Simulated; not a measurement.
# Zn2Ag: from a trial structure to a relaxed crystal

Level of theory: DFT PBE, scalar-relativistic, plane waves, PAW. Cutoff 420 eV, Γ-centred k mesh, Gaussian smearing, no spin polarisation in the final step.

Zn2Ag was placed on the sites of a reported ThCu2 cell (P6/mmm, No. 191), with Ag in place of Th, Zn in place of Cu, at a guessed volume.

```
Zn Ag
1.0
     4.02567    0.00000    0.00000
    -2.01283    3.48633    0.00000
     0.00000    0.00000    3.17816
Zn Ag
2 1
Direct
  0.33333 0.66667 0.50000
  0.66667 0.33333 0.50000
  0.00000 0.00000 0.00000
```

Cell and atoms relax at zero pressure; the relaxation can't lower the symmetry of the start. After a coarse first stage the cell is made exact in the group found at 0.06 Å.

Formation energies are uncorrected and refer to the elements' standard structures at the same level.

Question: What does it relax into?

Answer: It keeps P6/mmm (No. 191). Conventional cell: a = 4.425 Å, c = 2.805 Å. Zn has 3 Zn at 2.55 Å, 2 Zn at 2.81 Å and 6 Ag at 2.91 Å; Ag is coordinated by 2 Ag at 2.81 Å and 12 Zn at 2.91 Å.

```xyz
3
Lattice="4.4253 0.0000 0.0000 -2.2126 3.8324 0.0000 0.0000 0.0000 2.8051" Properties=species:S:1:pos:R:3 pbc="T T T"
Zn    0.0000    2.5549    1.4026
Zn    2.2126    1.2775    1.4026
Ag    0.0000    0.0000    0.0000
```

Question: What are its volume, energy, density and gap?

Answer: The volume per atom is 15.86 Å³, the density is 8.33 g/cm³ and the energy over the elements is -0.02 eV/atom. The gap on the 12×12×16 mesh is 0 eV (a metal).

The final run used a 12×12×16 mesh on its 3-atom cell and 0.10 eV smearing. The k mesh leaves about 4 meV/atom of noise in metals. Symmetry constrained the relaxation, so the result can be a saddle point.

Cost: 3 runs of about 1.3 core-minutes in all, on Arm Neoverse V2 (shared hosts).